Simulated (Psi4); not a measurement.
**MgHF (SMILES [F][MgH]) at TPSSh/def2-TZVPPD**

Aim: the vertical singlet–triplet gap of MgHF at TPSSh/def2-TZVPPD, from 2 runs. 

The results are computed with Psi4 1.11.

6 further runs of the same task are left out: 5 that didn't finish, 1 set aside as unsound or not needed.

### Step 1. The molecule

MgHF has 3 atoms, charge 0, and is taken as a singlet. As SMILES, `[F][MgH]`. The shape is that of a PBE0-D4/def2-TZVP optimisation.

Bond lengths: F1–Mg2 1.756 Å, Mg2–H3 1.687 Å. Angles: F1–Mg2–H3 180.0°.

### Step 2. Energy and gradient at TPSSh/def2-TZVPPD

Contents of job.json:

```json
{
 "schema_name": "qcschema_input",
 "schema_version": 1,
 "molecule": {
  "schema_name": "qcschema_molecule",
  "schema_version": 2,
  "symbols": ["F", "Mg", "H"],
  "geometry": [-2.60517644, 1.49704104, -1.27575411, 0.02740103, -0.06122713, 0.00831479, 2.55717739, -1.55864611, 1.24230595],
  "molecular_charge": 0,
  "molecular_multiplicity": 1,
  "fix_symmetry": "c1"
 },
 "driver": "gradient",
 "model": {
  "method": "tpssh",
  "basis": "def2-TZVPPD"
 },
 "keywords": {
  "puream": true,
  "e_convergence": 1e-09,
  "d_convergence": 1e-08,
  "scf_type": "pk",
  "dft_radial_points": 99,
  "dft_spherical_points": 590,
  "scf_properties": ["QUADRUPOLE", "LOWDIN_CHARGES", "MAYER_INDICES"]
 }
}
```

The run is started by

```
psi4 --qcschema job.json -n 1 --memory 1600MB
```

stdout:

```text
[...]
  Running in c1 symmetry.
[...]
  Nuclear repulsion =   37.699329835983306
[...]
  Multiplicity = 1
[...]
  Nalpha       = 11
  Nbeta        = 11
[...]
    Number of basis functions: 92
[...]
   @RKS iter   1:  -300.46288164922026   -4.75487e-01   7.50990e-03 ADIIS/DIIS
[...]
   @RKS iter  10:  -300.62420260954769   -1.80194e-11   7.17493e-09 DIIS
[...]
    Orbital Energies [Eh]
    ---------------------
    Doubly Occupied:
       1A    -46.716821     2A    -24.507181     3A     -3.073611
       4A     -1.812789     5A     -1.812789     6A     -1.804009
       7A     -1.049041     8A     -0.352303     9A     -0.324605
      10A     -0.324605    11A     -0.281228
[...]
  @RKS Final Energy:  -300.62420260954769
   => Energetics <=
    Nuclear Repulsion Energy =             37.6993298359833062
    One-Electron Energy =                -495.6362747793986614
    Two-Electron Energy =                 182.0713861809240370
    DFT Exchange-Correlation Energy =     -24.7586438470563408
    Empirical Dispersion Energy =           0.0000000000000000
    VV10 Nonlocal Energy =                  0.0000000000000000
    Total Energy =                       -300.6242026095476945
[...]
 Multipole Moments:
 ------------------------------------------------------------------------------------
     Multipole            Electronic (a.u.)      Nuclear  (a.u.)        Total (a.u.)
 ------------------------------------------------------------------------------------
 L = 1.  Multiply by 2.5417464519 to convert [e a0] to [Debye]
 Dipole X            :          0.0000005           -0.0000002            0.0000002
 Dipole Y            :         -0.0000600            0.0000295           -0.0000305
 Dipole Z            :         -2.7069515            3.2438015            0.5368501
 Magnitude           :                                                    0.5368501
 L = 2.  Multiply by 1.3450342976 to convert [e a0^2] to [Debye ang]
 Quadrupole XX       :         -9.8335301            0.0000000           -9.8335301
 Quadrupole XY       :          0.0000000           -0.0000000            0.0000000
[...]
  -Total Gradient:
     Atom            X                  Y                   Z
    ------   -----------------  -----------------  -----------------
       1       -0.000000001649     0.000000201360     0.003645606008
       2        0.000000003345    -0.000000408425    -0.003516238412
       3       -0.000000001699     0.000000207386    -0.000102276881
[...]
```

The result, in JSON:

```text
{
 "driver": "gradient",
 "model": {
  "method": "tpssh",
  "basis": "def2-TZVPPD"
 },
 "success": true,
 "return_result": [-1.649167752337255e-09, 2.013604161634158e-07, 0.003645606008070644, 3.34516223735053e-09, -4.0842546533599036e-07, -0.0035162384122967745, -1.698739235946977e-09, 2.073863576773664e-07, -0.0001022768812323771],
 "properties": {
  "calcinfo_nbasis": 92,
  "calcinfo_nmo": 92,
  "calcinfo_nalpha": 11,
  "calcinfo_nbeta": 11,
  "calcinfo_natom": 3,
  "nuclear_repulsion_energy": 37.699329835983306,
  "return_energy": -300.6242026095477,
  "return_gradient": [-1.649167752337255e-09, 2.013604161634158e-07, 0.003645606008070644, 3.34516223735053e-09, -4.0842546533599036e-07, -0.0035162384122967745, -1.698739235946977e-09, 2.073863576773664e-07, -0.0001022768812323771],
  "scf_one_electron_energy": -495.63627477939866,
  "scf_two_electron_energy": 182.07138618092404,
  "scf_xc_energy": -24.75864384705634,
  "scf_dipole_moment": [2.4949060032960334e-07, -3.0457253623347116e-05, 0.5368500804224476],
  "scf_total_energy": -300.6242026095477,
  "scf_total_gradient": [-1.649167752337255e-09, 2.013604161634158e-07, 0.003645606008070644, 3.34516223735053e-09, -4.0842546533599036e-07, -0.0035162384122967745, -1.698739235946977e-09, 2.073863576773664e-07, -0.0001022768812323771],
  "scf_iterations": 10
 }
}
```

Run time: 26 s. Hardware: 1 thread of Intel Xeon Platinum 8259CL at 2.50GHz (Skylake/Cascade Lake), shared host; peak memory 0.8 GiB.

### Step 3. The triplet: a single-point energy at UTPSSh/def2-TZVPPD

Contents of fhmg.xyz:

```xyz
3
FHMg
F     -1.378600     0.792200    -0.675100
Mg     0.014500    -0.032400     0.004400
H      1.353200    -0.824800     0.657400
```

Contents of fhmg_ase.py:

```python
import numpy as np
from ase.calculators.psi4 import Psi4
from ase.io import read

atoms = read('fhmg.xyz')
calc = Psi4(atoms=atoms, method='tpssh', basis='def2-TZVPPD', memory='1600MB', num_threads=1, charge=0, multiplicity=3, label='fhmg', reference='uks')
calc.psi4.set_options({'puream': True, 'e_convergence': 1e-09, 'd_convergence': 1e-08, 'scf_type': 'pk', 'dft_radial_points': 99, 'dft_spherical_points': 590, 'maxiter': 200})
atoms.calc = calc

print(f'energy: {atoms.get_potential_energy():.6f} eV')
```

The run is started by

```
python fhmg_ase.py
```

fhmg.dat:

```text
[...]
  Running in c1 symmetry.
[...]
  Nuclear repulsion =   37.699329891020298
[...]
  Multiplicity = 3
[...]
  Nalpha       = 12
  Nbeta        = 10
[...]
    Number of basis functions: 92
[...]
   @UKS iter   1:  -300.24438727647691   -2.56993e-01   7.82776e-03 DIIS/ADIIS
[...]
   @UKS iter  15:  -300.43299011789088   -3.29692e-12   8.04185e-10 DIIS
[...]
   @S^2 Observed:                2.001548842E+00
[...]
    Orbital Energies [Eh]
    ---------------------
    Alpha Occupied:
       1A    -46.738222     2A    -24.517996     3A     -3.091838
       4A     -1.829270     5A     -1.827059     6A     -1.827059
       7A     -1.057551     8A     -0.462064     9A     -0.366233
      10A     -0.325668    11A     -0.325668    12A     -0.124521
    Alpha Virtual:
      13A     -0.067954    14A     -0.067954    15A     -0.001060
      16A      0.041290    17A      0.041290    18A      0.047126
      19A      0.082427    20A      0.082427    21A      0.102123
      22A      0.102123    23A      0.123565    24A      0.151980
      25A      0.160336    26A      0.169950    27A      0.169950
[...]
  @UKS Final Energy:  -300.43299011789088
   => Energetics <=
    Nuclear Repulsion Energy =             37.6993298910202981
    One-Electron Energy =                -495.0982943341014106
    Two-Electron Energy =                 181.6604918503202839
    DFT Exchange-Correlation Energy =     -24.6945175251300384
    Empirical Dispersion Energy =           0.0000000000000000
    VV10 Nonlocal Energy =                  0.0000000000000000
    Total Energy =                       -300.4329901178908813
[...]
 Multipole Moments:
 ------------------------------------------------------------------------------------
     Multipole            Electronic (a.u.)      Nuclear  (a.u.)        Total (a.u.)
 ------------------------------------------------------------------------------------
 L = 1.  Multiply by 2.5417464519 to convert [e a0] to [Debye]
 Dipole X            :         -1.0316635            2.5738870            1.5422235
 Dipole Y            :          0.6106589           -1.5235285           -0.9128696
 Dipole Z            :         -0.5031390            1.2554740            0.7523351
 Magnitude           :                                                    1.9436544
[...]
```

On the terminal:

```text
energy: -8175.198069 eV
```

Run time: 44 s. Hardware: 1 thread of Intel Xeon Platinum 8259CL at 2.50GHz (Skylake/Cascade Lake), shared host; peak memory 0.83 GiB.

### Step 4. Summary of results

At TPSSh/def2-TZVPPD:

| quantity | value |
| --- | --- |
| singlet: total energy | -300.62420 Eh |
| singlet: dipole moment | 1.36 D |
| singlet: HOMO energy | -7.65 eV |
| singlet: LUMO energy | -1.14 eV |
| singlet: HOMO–LUMO gap | 6.51 eV |
| singlet: largest force on an atom | 0.187 eV/Å |
| triplet: total energy | -300.43299 Eh |
| triplet: dipole moment | 4.94 D |
| triplet: HOMO energy (highest over α and β) | -3.39 eV |
| triplet: ⟨S²⟩ | 2.002 |
| vertical energy of the triplet above the singlet | 5.203 eV |

At this shape the triplet lies 5.20 eV (120 kcal/mol) above the singlet.
